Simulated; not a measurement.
Seven cases of atomisation energy with Al to Br (electronic energies, kcal/mol); geometries: B3LYP-D3(BJ)/def2-TZVP. The cases were drawn at random from those of this class that have a high level and all functionals, leaving out states under which another spin lies or may lie. Left out are anions, K, Ca, elements past Kr, ionisation of Li, Na and Mg, pi-pi* triplets of linear molecules and other triplets made from a closed-shell parent. Runs that doubt their state, and full CI more than 15 mEh from coupled cluster, are set aside; a case stays where another high level and all functionals remain. AFQMC serves as high level only in triple zeta or larger, with a steady walk, a bar under 0.8 kcal/mol and agreement with other high levels or trials where they ran; where none ran, an unstable determinant or (outside 3d species) a high T1 diagnostic also bars it, so strongly correlated cases are thinned. No case was kept or dropped by the size of a functional's miss. High levels with a bar over 0.5 kcal/mol are left out too, and the seventh case lies inside the range of the six. Affinities count positive where energy is released, gaps as the second state minus the first. PBE0 is by the program in def2-TZVPD. High levels: P = CCSD(T)/CBS(cc-pV(Q+d)Z,cc-pV(5+d)Z) + [CCSDT(Q) - CCSD(T)]/cc-pV(D+d)Z + core + X2C; Q = CCSD(T)/CBS(cc-pV(Q+d)Z,cc-pV(5+d)Z) + [CCSDT(Q) - CCSD(T)]/cc-pV(T+d)Z + core + X2C; R = CCSD(T)/CBS(cc-pV(T+d)Z,cc-pV(Q+d)Z) + [CCSDT(Q) - CCSD(T)]/cc-pV(D+d)Z + core + X2C; S = CCSD(T)/CBS(cc-pVQZ,cc-pV5Z) + [CCSDT(Q) - CCSD(T)]/cc-pVTZ; T = CCSD(T)/CBS(cc-pVQZ,cc-pV5Z) + [CCSDT(Q) - CCSD(T)]/cc-pVTZ + [CCSDTQ - CCSDT(Q)]/cc-pVDZ; U = CCSD(T)/CBS(cc-pVTZ,cc-pVQZ) + [CCSDT(Q) - CCSD(T)]/cc-pVTZ + [CCSDTQ - CCSDT(Q)]/cc-pVDZ. UHF or UKS for unpaired electrons; spin-orbit terms are left out. Correlated methods leave the cores frozen (noble-gas shells, and filled d and f shells in the p block). Rows without X2C or -DK are non-relativistic. CBS(X,Y): correlation extrapolated as X^-3, Hartree-Fock from the larger set (Q,5: extrapolated as (X+1)exp(-9√X)). A bracket is a step between two methods taken in the basis named. Functionals run without relativity, which enters their misses. 'core' is core correlation in cc-pwCVTZ (1s frozen past Ne), 'X2C' scalar relativity in cc-pVTZ-DK, both at CCSD(T). For partners of very few electrons the exact lower level stands in for a higher one. Spin-orbit terms, left out, reach several kcal/mol for Br and I, and more for heavier atoms.

| case | PBE0 | level | high level |
|---|---|---|---|
| C2H3S (SMILES C1[CH]S1, doublet) | 525.0 | P | 518.3 |
| GeH2Br (SMILES [GeH2][Br], doublet) | 205.1 | T | 207.6 |
| SiH2F2 (difluorosilane, SMILES F[SiH2]F) | 431.0 | Q | 446.3 |
| BAsH3 (SMILES [BH][AsH2], doublet) | 288.1 | U | 283.5 |
| GeH3F (fluorogermane, SMILES [F][GeH3]) | 326.4 | T | 338.0 |
| CH3BCl (SMILES [CH2]BCl, doublet) | 511.0 | R | 505.5 |
| GeH2F2 (difluorogermane, SMILES [GeH2]([F])[F]) | 368.7 | S | withheld |

### Question
Fit a straight line from PBE0 to the high level over the first six rows by least squares, predict the seventh, and compare with the calculation.

### Answer
Means: PBE0 381.10, high level 383.20. Sxx = 82688.3, Sxy = 81126.5, slope 0.9811, intercept +9.30 kcal/mol; residual standard deviation 10.2 kcal/mol. Seventh row: 0.9811·(368.7) +9.30 = 371.0 kcal/mol. The calculation gave 385.1 kcal/mol: the line differs from it by -14.1, PBE0 itself by -16.4.
